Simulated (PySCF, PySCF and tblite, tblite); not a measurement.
# C₆H₁₂: a scan of pseudorotation, part 3 of 4

PySCF and tblite. Atoms count from 0.

### 14 Couplings, coordinate held at 0: B3LYP/6-31G*+pcJ-1

What the job is given:

```
{"job": {"kind": "j", "xc": "B3LYP", "basis": {"default": "6-31G*", "H": "pcJ-1"}, "nuclei": ["H"], "every": 4, "pop": false}, "charge": 0, "multiplicity": 1}
C      1.950639     0.557750    -0.117271
C      0.796608    -0.422864     0.064029
C     -0.138195    -0.453015    -1.163271
C     -1.428180     0.228591    -0.710176
C     -1.537920    -0.184773     0.753048
C     -0.102829    -0.034829     1.255501
H      1.572332     1.557491    -0.320392
H      2.561986     0.597738     0.782164
H      2.584760     0.254776    -0.948352
H      1.218591    -1.418536     0.226459
H      0.308110     0.046395    -2.022131
H     -0.351474    -1.484433    -1.447687
H     -1.324746     1.313002    -0.777111
H     -2.290348    -0.072396    -1.303904
H     -2.241704     0.428149     1.314839
H     -1.856537    -1.226557     0.822175
H      0.080224     1.006376     1.526274
H      0.094459    -0.648228     2.133606
```

The program printed:

```text
coarse grid: 13960 points
cycle   1  E = -235.8627124094  dE =  5.128e-01  |g| = 4.993e-01  |ddm| = 3.266e+00
cycle   2  E = -235.8237191421  dE =  3.899e-02  |g| = 6.380e-01  |ddm| = 1.126e+00
cycle   3  E = -235.9334234878  dE = -1.097e-01  |g| = 4.709e-02  |ddm| = 6.689e-01
cycle   4  E = -235.9338430275  dE = -4.195e-04  |g| = 1.956e-02  |ddm| = 6.325e-02
cycle   5  E = -235.9339280177  dE = -8.499e-05  |g| = 5.828e-03  |ddm| = 1.949e-02
cycle   6  E = -235.9339363583  dE = -8.341e-06  |g| = 5.584e-04  |ddm| = 5.327e-03
final grid: 131712 points
cycle   7  E = -235.8874704014  dE = -5.154e-05  |g| = 7.456e-03  |ddm| = 2.710e-02
cycle   8  E = -235.8874610892  dE =  9.312e-06  |g| = 9.550e-03  |ddm| = 1.545e-02
cycle   9  E = -235.8874850856  dE = -2.400e-05  |g| = 4.682e-04  |ddm| = 9.271e-03
cycle  10  E = -235.8874851267  dE = -4.116e-08  |g| = 2.164e-04  |ddm| = 6.462e-04
cycle  11  E = -235.8874851378  dE = -1.103e-08  |g| = 3.902e-05  |ddm| = 1.904e-04
cycle  12  E = -235.8874851381  dE = -3.729e-10  |g| = 5.480e-06  |ddm| = 4.085e-05
converged SCF energy = -235.8874851381

Indirect spin-spin couplings (Hz)
  i      j    bonds     total        FC       PSO       DSO        SD
  6 H    7 H    2    -13.342   -12.874     2.026    -2.494         -
  6 H    8 H    2    -13.071   -12.604     2.028    -2.496         -
  6 H    9 H    3     13.475    14.382     1.857    -2.764         -
  6 H   11 H    4     -0.758    -0.245     1.136    -1.648         -
  6 H   12 H    5      0.471     0.046    -1.100     1.525         -
  6 H   13 H    5     -0.309    -0.017     0.670    -0.962         -
  6 H   14 H    5     -0.226    -0.051     0.385    -0.560         -
  6 H   15 H    5     -0.213     0.173     0.920    -1.306         -
  6 H   17 H    4     -0.559    -0.133     0.947    -1.373         -
  7 H    8 H    2    -13.577   -13.082     2.107    -2.603         -
  7 H    9 H    3      3.613     3.690     0.282    -0.359         -
  7 H   10 H    4      0.282     0.755     1.088    -1.562         -
  7 H   11 H    4      0.484     0.966     1.179    -1.660         -
  7 H   12 H    5     -0.290    -0.038     0.554    -0.806         -
  7 H   14 H    5     -0.266     0.012     0.722    -1.000         -
  7 H   15 H    5     -0.312     0.010     0.833    -1.155         -
  7 H   17 H    4     -0.273    -0.298    -0.107     0.133         -
  8 H    9 H    3      4.188     4.224     0.200    -0.237         -
  8 H   10 H    4      0.252    -0.142    -0.907     1.301         -
  8 H   11 H    4     -0.441    -0.226     0.440    -0.655         -
  8 H   15 H    5     -0.302     0.044     0.883    -1.228         -
  8 H   16 H    4      0.223     0.690     1.072    -1.539         -
  8 H   17 H    4     -0.756    -0.294     1.081    -1.543         -
  9 H   10 H    3      1.516     2.033     1.095    -1.612         -
  9 H   11 H    3     12.248    11.952    -0.491     0.787         -
  9 H   12 H    4     -1.099    -0.490     1.353    -1.962         -
  9 H   13 H    4     -0.268     0.209     1.112    -1.589         -
  9 H   14 H    4     -1.316    -0.755     1.281    -1.842         -
  9 H   15 H    4     -0.196    -0.193    -0.053     0.050         -
  9 H   16 H    3      7.298     8.044     1.531    -2.277         -
  9 H   17 H    3      9.691     9.450    -0.335     0.575         -
 10 H   11 H    2    -13.356   -13.060     1.785    -2.080         -
 10 H   12 H    3      8.492     8.399    -0.107     0.200         -
 10 H   13 H    3      0.227     0.570     0.735    -1.079         -
 10 H   14 H    4      0.917     1.463     1.311    -1.857         -
 10 H   15 H    4     -0.908    -0.333     1.259    -1.835         -
 10 H   16 H    4     -0.400    -0.041     0.753    -1.111         -
 10 H   17 H    4     -1.077    -0.469     1.403    -2.011         -
 11 H   12 H    3     12.798    13.682     1.767    -2.651         -
 11 H   13 H    3      7.955     7.873    -0.031     0.114         -
 11 H   14 H    4     -0.960    -0.394     1.239    -1.805         -
 11 H   16 H    4     -1.046    -0.430     1.397    -2.013         -
 11 H   17 H    4     -0.526    -0.182     0.738    -1.083         -
 12 H   13 H    2    -12.496   -12.148     1.872    -2.219         -
 12 H   14 H    3      6.011     6.001     0.088    -0.078         -
 12 H   15 H    3     13.113    14.037     1.831    -2.754         -
 12 H   17 H    4     -0.874    -0.292     1.266    -1.848         -
 13 H   14 H    3      0.504     0.815     0.683    -0.994         -
 13 H   15 H    3      6.045     6.048     0.123    -0.127         -
 13 H   16 H    4     -1.002    -0.444     1.218    -1.776         -
 13 H   17 H    4      0.920     1.470     1.327    -1.877         -
 14 H   15 H    2    -12.489   -12.131     1.889    -2.248         -
 14 H   16 H    3      7.551     7.454    -0.083     0.180         -
 14 H   17 H    3      0.202     0.555     0.765    -1.118         -
 15 H   16 H    3     12.567    13.445     1.747    -2.625         -
 15 H   17 H    3      8.149     8.085    -0.028     0.092         -
 16 H   17 H    2    -13.327   -13.042     1.761    -2.046         -
```

It took 12 s on 1 thread of AMD EPYC 9R45, shared host; peak memory 0.99 GiB.

In short: HOMO -8.40 eV, LUMO 1.26 eV; dipole 0.12 D.

### 15 Couplings, coordinate held at 72: B3LYP/6-31G*+pcJ-1

What the job is given:

```
{"job": {"kind": "j", "xc": "B3LYP", "basis": {"default": "6-31G*", "H": "pcJ-1"}, "nuclei": ["H"], "every": 4, "pop": false}, "charge": 0, "multiplicity": 1}
C      2.137158     0.211132    -0.058713
C      0.723884    -0.344603     0.030150
C     -0.137409    -0.015968    -1.193698
C     -1.594223    -0.109186    -0.710710
C     -1.531071    -0.155920     0.826630
C     -0.098221     0.239822     1.178770
H      2.114762     1.293587    -0.170127
H      2.699379    -0.029724     0.841041
H      2.659717    -0.211874    -0.914066
H      0.773710    -1.431774     0.151915
H      0.085318     1.000083    -1.523309
H      0.062800    -0.688805    -2.026386
H     -2.168496     0.751075    -1.053613
H     -2.079515    -1.003379    -1.101098
H     -2.265414     0.503236     1.288035
H     -1.725297    -1.170531     1.177306
H      0.004840     1.326497     1.182239
H      0.210904    -0.138295     2.152498
```

The program printed:

```text
coarse grid: 13960 points
cycle   1  E = -235.8644859113  dE =  5.106e-01  |g| = 4.968e-01  |ddm| = 3.276e+00
cycle   2  E = -235.8284474079  dE =  3.604e-02  |g| = 6.262e-01  |ddm| = 1.127e+00
cycle   3  E = -235.9346808175  dE = -1.062e-01  |g| = 4.690e-02  |ddm| = 6.665e-01
cycle   4  E = -235.9350894621  dE = -4.086e-04  |g| = 2.075e-02  |ddm| = 6.445e-02
cycle   5  E = -235.9351876791  dE = -9.822e-05  |g| = 5.214e-03  |ddm| = 1.998e-02
cycle   6  E = -235.9351943745  dE = -6.695e-06  |g| = 4.382e-04  |ddm| = 4.752e-03
final grid: 131712 points
cycle   7  E = -235.8886007472  dE = -5.533e-05  |g| = 7.496e-03  |ddm| = 2.907e-02
cycle   8  E = -235.8885920524  dE =  8.695e-06  |g| = 9.445e-03  |ddm| = 1.565e-02
cycle   9  E = -235.8886156958  dE = -2.364e-05  |g| = 5.130e-04  |ddm| = 9.362e-03
cycle  10  E = -235.8886157468  dE = -5.099e-08  |g| = 2.260e-04  |ddm| = 7.010e-04
cycle  11  E = -235.8886157589  dE = -1.206e-08  |g| = 3.683e-05  |ddm| = 1.941e-04
cycle  12  E = -235.8886157592  dE = -3.332e-10  |g| = 4.713e-06  |ddm| = 3.854e-05
converged SCF energy = -235.8886157592

Indirect spin-spin couplings (Hz)
  i      j    bonds     total        FC       PSO       DSO        SD
  6 H    7 H    2    -13.372   -12.892     2.065    -2.545         -
  6 H    8 H    2    -13.423   -12.941     2.066    -2.547         -
  6 H    9 H    3     11.961    12.860     1.852    -2.751         -
  6 H   10 H    4      0.200    -0.324    -1.200     1.724         -
  6 H   11 H    4     -0.503    -0.203     0.676    -0.977         -
  6 H   12 H    5     -0.195    -0.046     0.337    -0.486         -
  6 H   13 H    5     -0.182     0.181     0.901    -1.264         -
  6 H   14 H    5     -0.312    -0.080     0.570    -0.803         -
  6 H   16 H    4      0.199    -0.295    -1.140     1.634         -
  6 H   17 H    4     -0.451    -0.200     0.555    -0.806         -
  7 H    8 H    2    -13.835   -13.334     2.141    -2.642         -
  7 H    9 H    3      3.471     3.526     0.217    -0.272         -
  7 H   10 H    4     -0.246     0.208     1.055    -1.510         -
  7 H   11 H    4     -1.051    -0.591     1.060    -1.521         -
  7 H   12 H    5     -0.221     0.147     0.912    -1.280         -
  7 H   14 H    5     -0.188     0.112     0.792    -1.092         -
  7 H   15 H    5     -0.208     0.007     0.553    -0.768         -
  7 H   16 H    4     -0.314    -0.242     0.136    -0.209         -
  8 H    9 H    3      3.444     3.512     0.235    -0.302         -
  8 H   10 H    4     -0.163    -0.179    -0.053     0.070         -
  8 H   12 H    5     -0.238     0.060     0.775    -1.073         -
  8 H   13 H    5     -0.229     0.020     0.642    -0.891         -
  8 H   15 H    5     -0.347    -0.044     0.773    -1.077         -
  8 H   16 H    4     -0.491    -0.039     1.036    -1.488         -
  8 H   17 H    4     -0.990    -0.525     1.062    -1.527         -
  9 H   10 H    3     11.170    12.036     1.741    -2.607         -
  9 H   11 H    3      7.606     7.467    -0.134     0.274         -
  9 H   12 H    4     -1.157    -0.569     1.325    -1.912         -
  9 H   13 H    4     -0.211    -0.193    -0.032     0.014         -
  9 H   14 H    4     -0.860    -0.302     1.238    -1.796         -
  9 H   15 H    4      0.209    -0.087    -0.712     1.009         -
  9 H   16 H    3     11.428    12.326     1.786    -2.684         -
  9 H   17 H    3      5.595     5.518     0.002     0.076         -
 10 H   11 H    2    -13.210   -12.929     1.768    -2.049         -
 10 H   12 H    3     13.325    13.095    -0.372     0.601         -
 10 H   13 H    3      8.251     9.013     1.524    -2.286         -
 10 H   14 H    4     -0.534    -0.185     0.705    -1.054         -
 10 H   15 H    4     -1.079    -0.465     1.380    -1.994         -
 10 H   16 H    4      0.171    -0.112    -0.677     0.960         -
 10 H   17 H    4     -0.955    -0.387     1.249    -1.818         -
 11 H   12 H    3      1.655     2.198     1.110    -1.653         -
 11 H   13 H    3     11.005    10.830    -0.224     0.399         -
 11 H   14 H    4     -1.109    -0.515     1.376    -1.970         -
 11 H   15 H    4     -0.552    -0.203     0.724    -1.072         -
 11 H   16 H    4     -0.842    -0.260     1.281    -1.862         -
 11 H   17 H    4      0.904     1.459     1.338    -1.893         -
 12 H   13 H    2    -14.056   -13.722     1.891    -2.225         -
 12 H   14 H    3     11.159    10.994    -0.187     0.351         -
 12 H   15 H    3      8.062     8.836     1.559    -2.334         -
 12 H   16 H    4     -0.290    -0.234     0.027    -0.083         -
 12 H   17 H    4     -1.246    -0.665     1.309    -1.889         -
 13 H   14 H    3      1.635     2.192     1.143    -1.700         -
 13 H   15 H    3     13.212    12.995    -0.324     0.541         -
 13 H   16 H    4     -1.153    -0.548     1.347    -1.952         -
 14 H   15 H    2    -13.342   -13.000     1.888    -2.230         -
 14 H   16 H    3      8.361     8.288    -0.059     0.133         -
 14 H   17 H    3      0.202     0.557     0.763    -1.117         -
 15 H   16 H    3     12.671    13.552     1.755    -2.637         -
 15 H   17 H    3      7.693     7.600    -0.052     0.145         -
 16 H   17 H    2    -12.325   -12.026     1.777    -2.075         -
```

Wall time 12 s (1 thread of AMD EPYC 9R45, shared host); peak memory 1 GiB.

In short: HOMO -8.40 eV, LUMO 1.27 eV; dipole 0.10 D.

### 16 Couplings, coordinate held at 144: B3LYP/6-31G*+pcJ-1

What the job is given:

```
{"job": {"kind": "j", "xc": "B3LYP", "basis": {"default": "6-31G*", "H": "pcJ-1"}, "nuclei": ["H"], "every": 4, "pop": false}, "charge": 0, "multiplicity": 1}
C      2.089093     0.373215     0.059450
C      0.757509    -0.364437     0.034473
C     -0.079869    -0.050043    -1.209682
C     -1.501381    -0.385994    -0.774571
C     -1.571005     0.189681     0.639958
C     -0.159208     0.001070     1.220205
H      1.929171     1.449292     0.031106
H      2.643525     0.130473     0.963568
H      2.694310     0.093140    -0.800383
H      0.956203    -1.440835     0.054482
H     -0.007789     1.013729    -1.444293
H      0.243176    -0.618307    -2.081212
H     -2.258306     0.037701    -1.433969
H     -1.633082    -1.469211    -0.749028
H     -1.814555     1.251530     0.586414
H     -2.333333    -0.298423     1.245809
H      0.185447     0.916949     1.700269
H     -0.146519    -0.787348     1.972135
```

The program printed:

```text
coarse grid: 13960 points
cycle   1  E = -235.8630867906  dE =  5.109e-01  |g| = 4.977e-01  |ddm| = 3.273e+00
cycle   2  E = -235.8262831818  dE =  3.680e-02  |g| = 6.296e-01  |ddm| = 1.126e+00
cycle   3  E = -235.9334952512  dE = -1.072e-01  |g| = 4.687e-02  |ddm| = 6.659e-01
cycle   4  E = -235.9339041831  dE = -4.089e-04  |g| = 2.048e-02  |ddm| = 6.341e-02
cycle   5  E = -235.9339993438  dE = -9.516e-05  |g| = 5.408e-03  |ddm| = 1.992e-02
cycle   6  E = -235.9340065379  dE = -7.194e-06  |g| = 4.810e-04  |ddm| = 4.929e-03
final grid: 131712 points
cycle   7  E = -235.8881934346  dE = -5.541e-05  |g| = 7.516e-03  |ddm| = 2.880e-02
cycle   8  E = -235.8881844803  dE =  8.954e-06  |g| = 9.527e-03  |ddm| = 1.562e-02
cycle   9  E = -235.8882084419  dE = -2.396e-05  |g| = 4.905e-04  |ddm| = 9.307e-03
cycle  10  E = -235.8882084871  dE = -4.518e-08  |g| = 2.291e-04  |ddm| = 6.656e-04
cycle  11  E = -235.8882084996  dE = -1.249e-08  |g| = 3.601e-05  |ddm| = 2.002e-04
cycle  12  E = -235.8882084999  dE = -3.151e-10  |g| = 4.808e-06  |ddm| = 3.773e-05
converged SCF energy = -235.8882084999

Indirect spin-spin couplings (Hz)
  i      j    bonds     total        FC       PSO       DSO        SD
  6 H    7 H    2    -13.213   -12.733     2.064    -2.544         -
  6 H    8 H    2    -13.258   -12.778     2.053    -2.533         -
  6 H    9 H    3     12.383    13.284     1.859    -2.760         -
  6 H   10 H    4      0.177    -0.341    -1.195     1.712         -
  6 H   11 H    4     -0.498    -0.195     0.670    -0.973         -
  6 H   12 H    5     -0.327    -0.086     0.584    -0.824         -
  6 H   13 H    5     -0.161     0.220     0.925    -1.306         -
  6 H   15 H    5     -0.244     0.095     0.822    -1.161         -
  6 H   17 H    4     -0.611    -0.193     0.941    -1.359         -
  7 H    8 H    2    -13.745   -13.244     2.132    -2.633         -
  7 H    9 H    3      3.846     3.909     0.233    -0.296         -
  7 H   10 H    4     -0.334     0.126     1.041    -1.500         -
  7 H   11 H    4     -1.041    -0.580     1.057    -1.518         -
  7 H   13 H    5     -0.362    -0.063     0.769    -1.069         -
  7 H   14 H    5     -0.273    -0.002     0.660    -0.931         -
  7 H   17 H    4     -0.261    -0.277    -0.096     0.111         -
  8 H    9 H    3      3.487     3.535     0.220    -0.267         -
  8 H   10 H    4     -0.244    -0.249    -0.047     0.051         -
  8 H   12 H    5     -0.223     0.071     0.780    -1.074         -
  8 H   13 H    5     -0.250    -0.004     0.644    -0.890         -
  8 H   14 H    5     -0.375    -0.054     0.760    -1.080         -
  8 H   15 H    5      0.208     0.602     0.989    -1.383         -
  8 H   16 H    4      0.165     0.630     1.080    -1.545         -
  8 H   17 H    4     -0.741    -0.282     1.084    -1.544         -
  9 H   10 H    3     11.100    11.968     1.741    -2.609         -
  9 H   11 H    3      6.879     6.727    -0.135     0.288         -
  9 H   12 H    4     -0.974    -0.433     1.199    -1.740         -
  9 H   13 H    4      0.222    -0.081    -0.721     1.024         -
  9 H   14 H    4     -1.062    -0.459     1.365    -1.968         -
  9 H   15 H    4     -0.511    -0.191     0.670    -0.991         -
  9 H   16 H    3      7.315     8.055     1.524    -2.264         -
  9 H   17 H    3     11.975    11.684    -0.454     0.746         -
 10 H   11 H    2    -12.300   -11.999     1.774    -2.075         -
 10 H   12 H    3      6.075     6.055     0.065    -0.045         -
 10 H   13 H    3     13.005    13.917     1.805    -2.717         -
 10 H   15 H    4     -0.896    -0.318     1.260    -1.838         -
 10 H   16 H    4     -0.234    -0.197     0.008    -0.045         -
 10 H   17 H    4     -1.078    -0.469     1.362    -1.971         -
 11 H   12 H    3      0.491     0.789     0.656    -0.954         -
 11 H   13 H    3      6.040     6.022     0.086    -0.068         -
 11 H   14 H    4     -0.997    -0.434     1.231    -1.793         -
 11 H   15 H    4      0.927     1.475     1.319    -1.867         -
 11 H   16 H    4     -1.184    -0.590     1.336    -1.931         -
 12 H   13 H    2    -12.445   -12.085     1.892    -2.252         -
 12 H   14 H    3      7.739     7.657    -0.028     0.111         -
 12 H   15 H    3      0.184     0.552     0.797    -1.165         -
 12 H   17 H    4     -1.243    -0.660     1.313    -1.895         -
 13 H   14 H    3     12.547    13.443     1.786    -2.681         -
 13 H   15 H    3      8.275     8.217    -0.014     0.073         -
 13 H   16 H    4     -1.133    -0.529     1.343    -1.948         -
 13 H   17 H    4     -0.294    -0.234     0.052    -0.112         -
 14 H   15 H    2    -13.319   -12.977     1.886    -2.228         -
 14 H   16 H    3     13.432    13.192    -0.393     0.632         -
 14 H   17 H    3      8.068     8.831     1.537    -2.301         -
 15 H   16 H    3      1.796     2.336     1.098    -1.638         -
 15 H   17 H    3     11.140    10.970    -0.217     0.386         -
 16 H   17 H    2    -14.027   -13.751     1.773    -2.049         -
```

Wall time 12 s (1 thread of AMD EPYC 9R45, shared host); peak memory 1 GiB.

This run: HOMO -8.37 eV, LUMO 1.27 eV; dipole 0.11 D.

(Continued in part 4 of 4.)
